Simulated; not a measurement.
**BH2Cl (SMILES BCl), step by step**

Wanted: a series of 40 runs (CCSDT/LANL2DZ, CCSD(T)/LANL2DZ, U-wPBEh/LANL2DZ, CCSD/LANL2DZ) of BClH2. 

The results are computed with an electronic-structure code.

**1. The molecule**

BH2Cl: 4 atoms, total charge 0, spin state singlet. As SMILES, `BCl`. The Cl2–B1 distance was set to 1.386 Å, away from the relaxed value.

Bond lengths: B1–Cl2 1.386 Å, B1–H3 1.190 Å, B1–H4 1.190 Å. Angles: Cl2–B1–H3 118.1°, Cl2–B1–H4 118.1°, H3–B1–H4 123.7°.

**2. A single-point energy at CCSDT/LANL2DZ (core potential) (run 1)**

Input file job.yaml:

```yaml
basis:
  gaussian:
    orbitals: LANL2DZ.json
crystal:
  periodic: [false, false, false]
  atoms:
    - {symbol: B, position_ang: [0.179643, -0.061701, 0.084001]}
    - {symbol: Cl, position_ang: [1.365000, -0.395300, 0.721200]}
    - {symbol: H, position_ang: [-0.809857, -0.642901, 0.399701]}
    - {symbol: H, position_ang: [0.209743, 0.789399, -0.747299]}
correlation:
  method: ccsdt
```

The basis set LANL2DZ is read from a file made from the Basis Set Exchange's data (not shown).

On the command line:

```bash
$ dft run job.yaml --threads 1 --pin off --max-ram 2610MiB --events-out events.jsonl --progress --plain --runs-dir runs
```

The log of the run:

```text
Warning: RAYON_NUM_THREADS=1 ignored (pool sized by the plan → 1); use --threads N
Functional definition: HF
  name "HF"
  exchange = exact_x
  correlation = 0
494 factors; integrals over basis functions are off by at most 1.5e-7 eV
mean field evaluation 1: about -1099.3574 eV, gradient 9.6e0 eV
mean field evaluation 2: about -1099.3597 eV, gradient 9.6e0 eV
mean field evaluation 4: about -1099.7391 eV, gradient 3.7e-1 eV
mean field evaluation 8: about -1099.7397 eV, gradient 8.1e-7 eV
mean field evaluation 16: about -1099.7396 eV, gradient 1.0e-1 eV
mean field -1099.73967941 eV, -40.4146877881 hartree, gradient 1.4e-6 eV, S^2 0.000000; 0 other end points of the search recorded, 0 dependent functions left out
1 core orbitals not correlated: weight in the atoms' cores, before any rotation towards them, 1.000 or more for the frozen orbitals, at most 0.000 for the correlated occupied ones
reference -1099.73967941 eV, -40.4146877881 hartree; 6, 6 occupied and 14, 14 virtual orbitals, 494 factors
second order -2.23093838 eV of doubles, -0.00000000 eV of singles
cycle   1  -2.55454049 eV  change   -3.2e-1 eV  update   5.3e-2
cycle   2  -2.71485320 eV  change   -1.6e-1 eV  update   1.9e-2
cycle   3  -2.75542579 eV  change   -4.1e-2 eV  update   8.5e-3
cycle   4  -2.75557268 eV  change   -1.5e-4 eV  update   2.2e-3
cycle   5  -2.75461789 eV  change    9.5e-4 eV  update   5.4e-4
cycle   6  -2.75452237 eV  change    9.6e-5 eV  update   1.6e-4
cycle   7  -2.75455017 eV  change   -2.8e-5 eV  update   5.2e-5
cycle   8  -2.75456117 eV  change   -1.1e-5 eV  update   1.9e-5
cycle   9  -2.75456176 eV  change   -5.9e-7 eV  update   6.6e-6
cycle  10  -2.75456046 eV  change    1.3e-6 eV  update   2.1e-6
cycle  11  -2.75456080 eV  change   -3.4e-7 eV  update   5.8e-7
Total energy: -1102.49424022 eV, -40.5159160305 hartree
```

Run time: 0.69 s. Hardware: 1 thread of Intel Xeon Platinum 8488C (Sapphire Rapids), shared host.

**3. The distorted shape: a single-point energy at CCSDT/LANL2DZ (core potential) (run 2)**

Input file in.yaml:

```yaml
crystal:
  periodic: [false, false, false]
  atoms:
    - {symbol: B, position_ang: [0.031484, -0.020004, 0.004357]}
    - {symbol: Cl, position_ang: [1.365000, -0.395300, 0.721200]}
    - {symbol: H, position_ang: [-0.958016, -0.601204, 0.320057]}
    - {symbol: H, position_ang: [0.061584, 0.831096, -0.826943]}
basis:
  gaussian:
    orbitals: LANL2DZ.json
magnetization:
  spin_polarized: false
  initial_magnetization: 0
correlation:
  method: ccsdt
```

The basis set LANL2DZ is read from a file made from the Basis Set Exchange's data (not shown).

On the command line:

```bash
$ dft run in.yaml --threads 1 --pin off --max-ram 2610MiB --events-out events.jsonl --progress --plain --runs-dir runs
```

The log of the run, cut to the lines that bear on the results:

```text
Warning: RAYON_NUM_THREADS=1 ignored (pool sized by the plan → 1); use --threads N
[... 2 set-up lines as earlier in the session ...]
[...]
495 factors; integrals over basis functions are off by at most 4.7e-8 eV
[...]
mean field -1102.57297246 eV, -40.5188093871 hartree, gradient 1.2e-6 eV, S^2 0.000000; 0 other end points of the search recorded, 0 dependent functions left out
1 core orbitals not correlated: weight in the atoms' cores, before any rotation towards them, 1.000 or more for the frozen orbitals, at most 0.000 for the correlated occupied ones
reference -1102.57297246 eV, -40.5188093871 hartree; 6, 6 occupied and 14, 14 virtual orbitals, 495 factors
second order -2.22455989 eV of doubles, -0.00000000 eV of singles
cycle   1  -2.55040943 eV  change   -3.3e-1 eV  update   5.8e-2
[...]
cycle  11  -2.76745798 eV  change    1.7e-7 eV  update   8.2e-7
Total energy: -1105.34043044 eV, -40.6205115919 hartree
```

Run time: 0.48 s. Hardware: 1 thread of Intel Xeon Platinum 8488C (Sapphire Rapids), shared host.

Runs 3 to 38 aren't shown in full; the table further down has their settings and results.

**4. The distorted shape: energy and forces at CCSD/LANL2DZ (core potential) (run 39)**

Input file run.yaml:

```yaml
crystal:
  periodic: [false, false, false]
  atoms:
    - {symbol: B, position_ang: [-2.339231, 0.647195, -1.270040]}
    - {symbol: Cl, position_ang: [1.365000, -0.395300, 0.721200]}
    - {symbol: H, position_ang: [-3.328731, 0.065995, -0.954340]}
    - {symbol: H, position_ang: [-2.309131, 1.498295, -2.101340]}
basis:
  gaussian:
    orbitals: LANL2DZ.json
correlation:
  method: ccsd
output:
  forces: true
```

The basis set LANL2DZ is read from a file made from the Basis Set Exchange's data (not shown).

On the command line:

```bash
$ dft run run.yaml --threads 1 --pin off --max-ram 2610MiB --events-out events.jsonl --progress --plain --runs-dir runs
```

The log of the run, cut to the lines that bear on the results:

```text
Warning: RAYON_NUM_THREADS=1 ignored (pool sized by the plan → 1); use --threads N
[... 2 set-up lines as earlier in the session ...]
[...]
291 factors; integrals over basis functions are off by at most 3.2e-4 eV
[...]
mean field -1097.24989802 eV, -40.3231900094 hartree, gradient 4.1e-6 eV, S^2 0.000000; 2 other end points of the search recorded, 0 dependent functions left out; unrestricted orbitals would lower it
unrestricted determinant -1099.94641234 eV, -40.4222850831 hartree, S^2 0.9963
1 core orbitals not correlated: weight in the atoms' cores, before any rotation towards them, 1.000 or more for the frozen orbitals, at most 0.000 for the correlated occupied ones
reference -1097.24989802 eV, -40.3231900094 hartree; 6, 6 occupied and 14, 14 virtual orbitals, 291 factors
second order -2.81125168 eV of doubles, -0.00000000 eV of singles
cycle   1  -2.75756063 eV  change   -4.9e-1 eV  update   1.8e-1
[...]
cycle  25  -4.37504059 eV  change    7.6e-7 eV  update   3.0e-7
WARN: the results are in doubt because among natural orbitals full CI differs from the method by -0.117 eV
[...]
WARN: the results are in doubt because the forces depend on a large response of the orbitals (multiplier 0.016) and may be wrong
Total energy: -1101.62493860 eV, -40.4839697854 hartree
Atom 0 at    -2.339231     0.647195    -1.270040 Å, force     0.136907    -0.040333     0.075382 eV/Å
Atom 1 at     1.365000    -0.395300     0.721200 Å, force    -0.143504     0.040388    -0.077144 eV/Å
Atom 2 at    -3.328731     0.065995    -0.954340 Å, force    -0.253468    -0.361568     0.290562 eV/Å
Atom 3 at    -2.309131     1.498295    -2.101340 Å, force     0.260065     0.361513    -0.288800 eV/Å
Dipole moment:    -0.054263     0.015288    -0.029183 e Å
In doubt: among natural orbitals full CI differs from the method by -0.117 eV
In doubt: the forces depend on a large response of the orbitals (multiplier 0.016) and may be wrong
```

Wall time 0.75 s (1 thread of Intel Xeon Platinum 8488C (Sapphire Rapids), shared host).

**5. The distorted shape: energy and gradient at CCSD/LANL2DZ (core potential) (run 40)**

Input file input.yaml:

```yaml
crystal:
  periodic: [false, false, false]
  atoms:
    - symbol: B
      position_ang: [-3.080111, 0.855703, -1.668306]
    - symbol: Cl
      position_ang: [1.365000, -0.395300, 0.721200]
    - symbol: H
      position_ang: [-4.069611, 0.274503, -1.352606]
    - symbol: H
      position_ang: [-3.050011, 1.706803, -2.499606]
basis:
  gaussian:
    orbitals: LANL2DZ.json
correlation:
  method: ccsd
output: {forces: true}
```

The basis set LANL2DZ is read from a file made from the Basis Set Exchange's data (not shown).

On the command line:

```bash
$ dft run input.yaml --threads 1 --pin off --max-ram 2610MiB --events-out events.jsonl --progress --plain --runs-dir runs
```

The log of the run, cut to the lines that bear on the results:

```text
Warning: RAYON_NUM_THREADS=1 ignored (pool sized by the plan → 1); use --threads N
[... 2 set-up lines as earlier in the session ...]
[...]
291 factors; integrals over basis functions are off by at most 3.2e-4 eV
[...]
mean field -1096.45873925 eV, -40.2941154609 hartree, gradient 4.6e-6 eV, S^2 0.000000; 2 other end points of the search recorded, 0 dependent functions left out; unrestricted orbitals would lower it
unrestricted determinant -1099.93029995 eV, -40.4216929638 hartree, S^2 1.0018
1 core orbitals not correlated: weight in the atoms' cores, before any rotation towards them, 1.000 or more for the frozen orbitals, at most 0.000 for the correlated occupied ones
reference -1096.45873925 eV, -40.2941154609 hartree; 6, 6 occupied and 14, 14 virtual orbitals, 291 factors
second order -3.36890309 eV of doubles, -0.00000000 eV of singles
cycle   1  -2.82120898 eV  change   -5.8e-1 eV  update   1.8e-1
[...]
cycle  26  -5.12292917 eV  change   -6.7e-8 eV  update   6.7e-8
WARN: the results are in doubt because among natural orbitals full CI differs from the method by -0.108 eV
[...]
Total energy: -1101.58166842 eV, -40.4823796354 hartree
Atom 0 at    -3.080111     0.855703    -1.668306 Å, force     0.030129    -0.010277     0.017970 eV/Å
Atom 1 at     1.365000    -0.395300     0.721200 Å, force     0.002045    -0.000575     0.001099 eV/Å
Atom 2 at    -4.069611     0.274503    -1.352606 Å, force    -0.264179    -0.343933     0.270393 eV/Å
Atom 3 at    -3.050011     1.706803    -2.499606 Å, force     0.232006     0.354786    -0.289462 eV/Å
Dipole moment:    -0.009865     0.002793    -0.005317 e Å
In doubt: among natural orbitals full CI differs from the method by -0.108 eV
```

Run time: 0.93 s. Hardware: 1 thread of Intel Xeon Platinum 8488C (Sapphire Rapids), shared host; peak memory 0.095 GiB.

**6. All runs side by side**

```csv
run,level,task,frozen core orbitals,bond length,energy (Eh),correlation energy (mEh),T1 diagnostic,wall time
1,CCSDT/LANL2DZ (core potential),energy,1,1.3865,-40.515916,-101.2,0.010,0.69 s
2,CCSDT/LANL2DZ (core potential),energy,1,1.5598,-40.620512,-101.7,0.013,0.48 s
3,CCSDT/LANL2DZ (core potential),energy,1,1.7331,-40.653441,-102.7,0.015,0.71 s
4,CCSDT/LANL2DZ (core potential),energy,1,1.9064,-40.653719,-104.0,0.017,0.5 s
5,CCSDT/LANL2DZ (core potential),gradient,1,2.1664,-40.630281,-106.7,0.020,1.6 s
6,CCSDT/LANL2DZ (core potential),energy,1,2.5997,-40.578767,-112.6,0.028,0.65 s
7,CCSDT/LANL2DZ (core potential),gradient,1,3.033,-40.536963,-121.7,0.050,2.3 s
8,CCSDT/LANL2DZ (core potential),gradient,1,3.4663,-40.511641,-136.1,0.090,2.3 s
9,CCSDT/LANL2DZ (core potential),energy,1,4.3328,-40.496221,-173.0,0.180,2.2 s
10,CCSDT/LANL2DZ (core potential),energy,1,5.1994,-40.494504,-200.4,0.217,2.8 s
11,CCSD(T)/LANL2DZ (core potential),energy,1,1.3865,-40.515616,-100.9,0.011,0.16 s
12,CCSD(T)/LANL2DZ (core potential),energy,1,1.5598,-40.620158,-101.3,0.014,0.18 s
13,CCSD(T)/LANL2DZ (core potential),energy,1,1.7331,-40.653010,-102.2,0.016,0.18 s
14,CCSD(T)/LANL2DZ (core potential),energy,1,1.9064,-40.653185,-103.5,0.018,0.22 s
15,CCSD(T)/LANL2DZ (core potential),gradient,1,2.1664,-40.629556,-106.0,0.020,0.36 s
16,CCSD(T)/LANL2DZ (core potential),energy,1,2.5997,-40.577771,-111.6,0.028,0.31 s
17,CCSD(T)/LANL2DZ (core potential),gradient,1,3.033,-40.536448,-121.2,0.049,0.38 s
18,CCSD(T)/LANL2DZ (core potential),gradient,1,3.4663,-40.515472,-139.9,0.087,0.36 s
19,CCSD(T)/LANL2DZ (core potential),energy,1,4.3328,-40.544962,-221.8,0.173,0.42 s
20,CCSD(T)/LANL2DZ (core potential),gradient,1,5.1994,-40.596309,-302.2,0.210,0.53 s
21,U-wPBEh/LANL2DZ (core potential),energy,–,1.3865,-40.821969,–,–,0.61 s
22,U-wPBEh/LANL2DZ (core potential),energy,–,1.5598,-40.921477,–,–,0.61 s
23,U-wPBEh/LANL2DZ (core potential),energy,–,1.7331,-40.950755,–,–,0.61 s
24,U-wPBEh/LANL2DZ (core potential),energy,–,1.9064,-40.948046,–,–,0.57 s
25,U-wPBEh/LANL2DZ (core potential),energy,–,2.1664,-40.920767,–,–,0.61 s
26,U-wPBEh/LANL2DZ (core potential),energy,–,2.5997,-40.864087,–,–,0.93 s
27,U-wPBEh/LANL2DZ (core potential),gradient,–,3.033,-40.817994,–,–,1.3 s
28,U-wPBEh/LANL2DZ (core potential),gradient,–,3.4663,-40.794406,–,–,1.6 s
29,U-wPBEh/LANL2DZ (core potential),gradient,–,4.3328,-40.777030,–,–,3.3 s
30,U-wPBEh/LANL2DZ (core potential),energy,–,5.1994,-40.772281,–,–,2.5 s
31,CCSD/LANL2DZ (core potential),energy,1,1.3865,-40.513999,-99.3,0.011,0.16 s
32,CCSD/LANL2DZ (core potential),gradient,1,1.5598,-40.618368,-99.6,0.014,0.36 s
33,CCSD/LANL2DZ (core potential),gradient,1,1.7331,-40.651029,-100.2,0.016,0.28 s
34,CCSD/LANL2DZ (core potential),energy,1,1.9064,-40.650992,-101.3,0.018,0.2 s
35,CCSD/LANL2DZ (core potential),energy,1,2.1664,-40.627003,-103.4,0.020,0.16 s
36,CCSD/LANL2DZ (core potential),gradient,1,2.5997,-40.574291,-108.1,0.028,0.52 s
37,CCSD/LANL2DZ (core potential),gradient,1,3.033,-40.530715,-115.5,0.049,0.36 s
38,CCSD/LANL2DZ (core potential),energy,1,3.4663,-40.502871,-127.3,0.087,0.26 s
39,CCSD/LANL2DZ (core potential),gradient,1,4.3328,-40.483970,-160.8,0.173,0.75 s
40,CCSD/LANL2DZ (core potential),gradient,1,5.1994,-40.482380,-188.3,0.210,0.93 s
```

**7. Outcome**

```
                                                           quantity         value
                              distorted shape, run 40: total energy  -40.48238 Eh
        distorted shape, run 40: dipole moment (correlated density)        0.06 D
distorted shape, run 40: correlation energy (1 core orbital frozen)    -188.3 mEh
                             distorted shape, run 40: T1 diagnostic         0.210
                  distorted shape, run 40: largest force on an atom    0.513 eV/Å
```

**Reading.** In runs 6, 7, 8, 9, 10, 15, 16, 17 and more the T1 diagnostic is large, so a single reference may not serve. Spin contamination of the reference: run 30 ⟨S²⟩ = 0.89, run 29 ⟨S²⟩ = 0.82, run 28 ⟨S²⟩ = 0.57, run 27 ⟨S²⟩ = 0.20. Values this far off mean a mixture of spin states, so those rows aren't the state named. All runs together took 34 s, the longest 3.3 s.
